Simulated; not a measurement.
We consider PdS (P4₂/m, No. 84), described by BLYP (plane waves, PAW).

Input file:

Input:
```yaml
crystal:
  lattice:
    - [6.429, 0.0, 0.0]
    - [0.0, 6.429, 0.0]
    - [0.0, 0.0, 6.611]
  atoms:
    - { symbol: Pd, position: [0.0, 0.5, 0.0] }
    - { symbol: Pd, position: [0.5, 0.0, 0.5] }
    - { symbol: Pd, position: [0.0, 0.0, 0.25] }
    - { symbol: Pd, position: [0.0, 0.0, 0.75] }
    - { symbol: Pd, position: [0.46779, 0.25713, 0.0] }
    - { symbol: Pd, position: [0.53221, 0.74287, 0.0] }
    - { symbol: Pd, position: [0.74287, 0.46779, 0.5] }
    - { symbol: Pd, position: [0.25713, 0.53221, 0.5] }
    - { symbol: S, position: [0.19361, 0.30754, 0.22904] }
    - { symbol: S, position: [0.80639, 0.69246, 0.22904] }
    - { symbol: S, position: [0.69246, 0.19361, 0.72904] }
    - { symbol: S, position: [0.30754, 0.80639, 0.72904] }
    - { symbol: S, position: [0.80639, 0.69246, 0.77096] }
    - { symbol: S, position: [0.19361, 0.30754, 0.77096] }
    - { symbol: S, position: [0.30754, 0.80639, 0.27096] }
    - { symbol: S, position: [0.69246, 0.19361, 0.27096] }
basis:
  ecutwfc: 520
  ecutrho_ratio: 4
  xc_grid: 2
kpoints:
  mp_grid: { grid: [10, 10, 8] }
hamiltonian:
  xc: blyp
  dispersion: none
  pseudopotentials: { kind: paw }
scf:
  occupations: { method: fermi_dirac, width: 0.05 }
  convergence: { dr2_threshold: 0.0000000016 }
output:
  forces: true
  stress: true
  eigenvalues: true
```

Output (set-up and result lines):

```
Crystal: 16 atoms, lattice volume = 273.246 Å³
Basis set: ecut = 520 eV, 7301 PW (Γ), exchange–correlation on 96×96×100 points (8 copies of the dense FFT grid, shifted against one another)
Bands: 116, of which v1, the nominal top of the filled ones, is band 96 counted from 1 (95 counted from 0)
Symmetry: 8 space group operations
Space group: P42/m (ITA 84), of the structure as read, at distance tolerance 6.5e-5 Å
k-points: 135 of 800
Functional: x = b88, c = lyp
SCF iter   1: F=—  HF=-63158.576901 eV  |F-HF|=—  |Δ(HF+E_count)|=         —  Δρ=9.80e-3  dr2=2.54e-1
SCF iter   2: F=—  HF=-63158.517678 eV  |F-HF|=—  |Δ(HF+E_count)|=   5.92e-2  Δρ=5.26e-3  dr2=8.23e-2
  ...
SCF iter   9: F=—  HF=-63158.492805 eV  |F-HF|=—  |Δ(HF+E_count)|=   1.51e-9  Δρ=9.84e-7  dr2=3.54e-9
SCF iter  10: F=-63158.492805 eV  HF=-63158.492805 eV  |F-HF|=3.27e-10  |Δ(HF+E_count)|=  9.46e-11  Δρ=3.21e-7  dr2=5.10e-10
SCF 1 converged in 10 iterations: F = -63158.492805 eV  dr2 = 5.10e-10
SCF converged after 10 iterations
Free energy (F): -63158.492805 eV
Internal energy: -63158.487975 eV  (E = F + TS)
E sigma→0 (E₀):  -63158.490390 eV
Fermi energy:    12.500864 eV
--- Stress (GPa, compression-positive) ---
       12.315758       0.000000       0.000000
       -0.000000      12.315758       0.000000
        0.000000       0.000000      12.284255
  P = ⅓ Tr σ = 12.3053 GPa (123.053 kbar)
```

The PAW data were made under PBE.

Note: the published cell lies under more than 10 GPa at this level: another phase or state, or a fault of the cell, is possible. Note: cell and atoms aren't relaxed at this level (pressure 12.3 GPa).
